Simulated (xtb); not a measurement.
xtb input (GFN-FF):

```bash
xtb mol.xyz --gfnff --opt tight --chrg 0 --uhf 0
```
mol.xyz:
```
7

C      0.00598162    -0.74638564    -0.79142779
S     -0.00405660     0.00755066     0.86715118
C      0.00148343     0.73249072    -0.80432606
H     -0.90354333    -1.26373096    -1.06830194
H      0.92121449    -1.25810671    -1.05981456
H      0.91360094     1.24501043    -1.08164591
H     -0.91115687     1.23938617    -1.09013329
```

Output:

```
           -------------------------------------------------
          |                Calculation Setup                |
           -------------------------------------------------

          ==================== Thresholds ====================
          CN  :   150.00000
          rep :   500.00000
          disp:  2500.00000
          HB1 :   250.00000
          HB2 :   450.00000

          Pauling EN used:
          Z : 1  EN :  2.20
          Z : 6  EN :  2.55
          Z :16  EN :  2.58
          electric field strengths (au): 0.000

           -------------------------------------------------
          |           Force Field Initialization            |
           -------------------------------------------------

          distances ...
          ----------------------------------------
          generating topology and atomic info file ...
          pair mat ...
          computing topology distances matrix with Floyd-Warshall algo ...
          making topology EEQ charges ...
          #fragments for EEQ constrain: 1
          ----------------------------------------
          generating topology and atomic info file ...
          pair mat ...
          computing topology distances matrix with Floyd-Warshall algo ...
          making topology EEQ charges ...
          #fragments for EEQ constrain: 1
          rings ...
          # BATM   8
          # H in HB   0

  atom   neighbors  erfCN metchar sp-hybrid imet pi  qest     coordinates
    1  C       4    3.49   0.00         3    0    0  -0.027    0.011304   -1.410464   -1.495582
    2  S       2    1.91   0.00         3    0    0  -0.088   -0.007666    0.014269    1.638678
    3  C       4    3.49   0.00         3    0    0  -0.027    0.002803    1.384207   -1.519956
    4  H       1    0.97   0.00         0    0    0   0.035   -1.707449   -2.388105   -2.018798
    5  H       1    0.97   0.00         0    0    0   0.035    1.740843   -2.377477   -2.002759
    6  H       1    0.97   0.00         0    0    0   0.035    1.726456    2.352729   -2.044015
    7  H       1    0.97   0.00         0    0    0   0.035   -1.721837    2.342100   -2.060053

          #atoms :   7
          #bonds :   7
          #angl  :   13
          #tors  :   12
          #nmol  :   1
          #optfrag :   1
           -------------------------------------------------
          |                   G F N - F F                   |
          |          A general generic force-field          |
          |                  Version 1.0.3                  |
           -------------------------------------------------
          Number of HB bonds (bound hydrogen)     0
          Number of HB bonds (unbound hydrogen)   0
[...]
 optimization log               ...        0 min,  0.000 sec ( 14.863%)
 hessian update                 ...        0 min,  0.000 sec (  1.225%)
 rational function              ...        0 min,  0.000 sec ( 16.829%)

================
 final structure:
================
7
 xtb: 6.7.1
C            0.00589289447694       -0.75250132228301       -0.76829925227816
S           -0.00385694650231        0.00737845253281        0.82434050650533
C            0.00135740612736        0.73922696972106       -0.78169477893581
H           -0.89828306007753       -1.28179888520444       -1.06900547500132
H            0.91607246544689       -1.27620669420492       -1.06056647803129
H            0.90883187108467        1.26285566224445       -1.08241469791143
H           -0.90649095055602        1.25726048719406       -1.09085819434731

 Bond Distances (Angstroems)
 ---------------------------
C1-S2=1.7647         C1-C3=1.4918         C1-H4=1.0900         C1-H5=1.0900         S2-C1=1.7647         S2-C3=1.7649
C3-C1=1.4918         C3-S2=1.7649         C3-H6=1.0900         C3-H7=1.0900         H4-C1=1.0900         H5-C1=1.0900
H6-C3=1.0900         H7-C3=1.0900
 C  H  Rav=1.0900 sigma=0.0000  Rmin=1.0900  Rmax=1.0900     4
 C  C  Rav=1.4918 sigma=0.0000  Rmin=1.4918  Rmax=1.4918     1
 S  C  Rav=1.7648 sigma=0.0001  Rmin=1.7647  Rmax=1.7649     2

 selected bond angles (degree)
 --------------------
C3-C1-S2= 65.01                H4-C1-S2=116.97                H4-C1-C3=118.72                H5-C1-S2=116.97
H5-C1-C3=118.72                H5-C1-H4=112.67                C3-S2-C1= 50.00                S2-C3-C1= 64.99
H6-C3-C1=118.71                H6-C3-S2=116.92                H7-C3-C1=118.71                H7-C3-S2=116.92
H7-C3-H6=112.76

 selected dihedral angles (degree)
 ---------------------------------
C3-S2-C1-H4=249.04            C3-S2-C1-H5=110.96            S2-C3-C1-H4=108.37            S2-C3-C1-H5=251.63
H6-C3-C1-S2=108.30            H6-C3-C1-H4=216.67            H6-C3-C1-H5=359.94            H7-C3-C1-S2=251.70
H7-C3-C1-H4=  0.06            H7-C3-C1-H5=143.33            H6-C3-S2-C1=249.05            H7-C3-S2-C1=110.95
           -------------------------------------------------
          |                Final Singlepoint                |
           -------------------------------------------------
         :::::::::::::::::::::::::::::::::::::::::::::::::::::
         ::                     SUMMARY                     ::
         :::::::::::::::::::::::::::::::::::::::::::::::::::::
         :: total energy              -1.051032373811 Eh    ::
         :: gradient norm              0.000217271393 Eh/a0 ::
         ::.................................................::
         :: bond energy               -1.117621505023 Eh    ::
         :: angle energy               0.028923032758 Eh    ::
         :: torsion energy             0.004112421547 Eh    ::
         :: repulsion energy           0.039983691912 Eh    ::
         :: electrostat energy        -0.003932762669 Eh    ::
         :: dispersion energy         -0.002494822662 Eh    ::
         :: HB energy                  0.000000000000 Eh    ::
         :: XB energy                  0.000000000000 Eh    ::
         :: bonded atm energy         -0.000002429674 Eh    ::
         :: external energy            0.000000000000 Eh    ::
         :: add. restraining           0.000000000000 Eh    ::
         :: total charge              -0.000000000000 e     ::
         :::::::::::::::::::::::::::::::::::::::::::::::::::::

           -------------------------------------------------
          |                Property Printout                |
           -------------------------------------------------

molecular dipole:
                 x           y           z       tot (Debye)
 q only:        0.002      -0.003      -0.394       1.001
           -------------------------------------------------
          |                Geometry Summary                 |
           -------------------------------------------------

      molecular mass/u    :       60.1180222
   center of mass at/Å    :       -0.0002711       0.0006481       0.0578649
  moments of inertia/u·Å² :        0.2318313E+02   0.4400502E+02   0.6054835E+02
rotational constants/cm⁻¹ :        0.7271508E+00   0.3830843E+00   0.2784160E+00

 * 7 selected distances

     #   Z          #   Z                                           value/Å
     1   6 C        2  16 S                                       1.7646570
     1   6 C        3   6 C                                       1.4917955
     2  16 S        3   6 C                                       1.7649304 (max)
     1   6 C        4   1 H                                       1.0900067
     1   6 C        5   1 H                                       1.0900067 (min)
Note: The following floating-point exceptions are signalling: IEEE_UNDERFLOW_FLAG IEEE_DENORMAL
normal termination of xtb
     3   6 C        6   1 H                                       1.0900136
     3   6 C        7   1 H                                       1.0900136

 * 3 distinct bonds (by element types)

   Z      Z             #   av. dist./Å        max./Å        min./Å
   1 H    6 C           4     1.0900101     1.0900136     1.0900067
   6 C    6 C           1     1.4917955     1.4917955     1.4917955
   6 C   16 S           2     1.7647937     1.7649304     1.7646570

optimized geometry written to: xtbopt.xyz

           -------------------------------------------------
          | TOTAL ENERGY               -1.051032373811 Eh   |
          | GRADIENT NORM               0.000217271393 Eh/α |
           -------------------------------------------------
########################################################################
[WARNING] Runtime exception occurred
-1- gfnff_setup: Could not read topology file.
########################################################################

------------------------------------------------------------------------
------------------------------------------------------------------------
 total:
 SCF:
 ANC optimizer:
```
